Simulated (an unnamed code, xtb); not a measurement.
Acid–base and redox partners of C=C(F)F. Isolated molecules, 0 K electronic values unless said otherwise. One relaxed conformer stands for each flexible species; it need not be the lowest. Strings in code marks are SMILES.

Quantity: bond dissociation enthalpy (X–H) at 298 K, in eV. HF references are unrestricted for open shells and restricted for singlets. Thermal and zero-point terms are GFN2-xTB rigid-rotor harmonic values (xtb).

Case: H atom removed from C1: `C(=[CH])(F)F`. The other species in the difference include `C=C(F)F` (neutral, multiplicity 1). Geometry of `[CH]=C(F)F` (neutral, multiplicity 2, Å):

```xyz
5

C      0.9244     0.0997     0.0712
C     -0.3784     0.1080     0.0927
F     -1.1658    -0.7245    -0.5798
F     -1.1232     0.9476     0.7883
H      1.7430    -0.4308    -0.3723
```

### Question
What is the computed bond dissociation enthalpy (X–H) at 298 K (frozen-core MP2/cc-pVTZ // r2SCAN-D4/def2-TZVP (unnamed code))?

### Answer
5.27 eV.
